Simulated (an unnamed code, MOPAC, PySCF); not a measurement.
Noncovalent pair: H2O (SMILES O) (first 3 atoms) with CH4O (SMILES CO); geometry from B3LYP-D3(BJ)/def2-TZVP, rigid monomers moved along the line of their centres of mass till H3···O5 is 3.40 Å.
(charge 0, multiplicity 1):
```csv
atom,x (Å),y (Å),z (Å)
O,-0.1137,0.0485,-0.3098
H,0.6602,-0.1621,-0.8404
H,0.0978,-0.2565,0.5888
C,0.3842,0.7927,4.5554
O,0.5171,-0.4967,3.9525
H,-0.6034,1.2239,4.3722
H,1.1328,1.4312,4.0915
H,0.5720,0.7489,5.6316
H,-0.1489,-1.0861,4.3212
```

Interaction energies are E(AB) − E(A) − E(B) at the monomers' geometry in the complex; basis-set methods are counterpoise corrected. Rows marked so take none.

Correlated levels freeze the cores. CBS: X⁻³ extrapolation of the correlation energy, Hartree–Fock from the larger set. Rows in 3-21G, 6-31G*, STO-3G carry no dispersion term and start afresh at each structure (6-31G* with six Cartesian d functions). MP2/6-31G* freezes PySCF's default core. The state that AM1 reach isn't checked.

Programs: unnamed code (Gaussian basis) for Hartree–Fock, density functionals and correlated methods; MOPAC for AM1 (differences of heats of formation); PySCF for 3-21G rows, 6-31G* rows, STO-3G rows, the dispersion terms. Each number belongs to the level named beside it.

Other levels give for the interaction energy: PBE/def2-TZVPPD -5.9; B3LYP/def2-TZVPPD -5.3; B3LYP-D3(BJ)/def2-TZVPPD -6.2; wB97M-V/def2-TZVPPD -6.3; MP2/CBS(aug-cc-pVDZ, aug-cc-pVTZ) + ΔCCSD(T)/aug-cc-pVDZ -6.3 kJ/mol.

Common cheap choices:

```csv
level,interaction energy (kJ/mol),"less -6.3 (MP2/CBS(aug-cc-pVDZ, aug-cc-pVTZ) + ΔCCSD(T)/aug-cc-pVDZ)"
AM1,-3.2,3.1
HF/STO-3G (no counterpoise),-3.3,3.0
B3LYP/3-21G (no counterpoise),-6.8,-0.5
B3LYP/6-31G*,-5.8,0.6
B3LYP/6-31G* (no counterpoise),-7.2,-0.9
M06-2X/6-31G* (no counterpoise),-7.8,-1.4
MP2/6-31G*,-6.6,-0.2
MP2/6-31G* (no counterpoise),-8.1,-1.7
```

The unnamed code is a quantum-chemistry and plane-wave program.
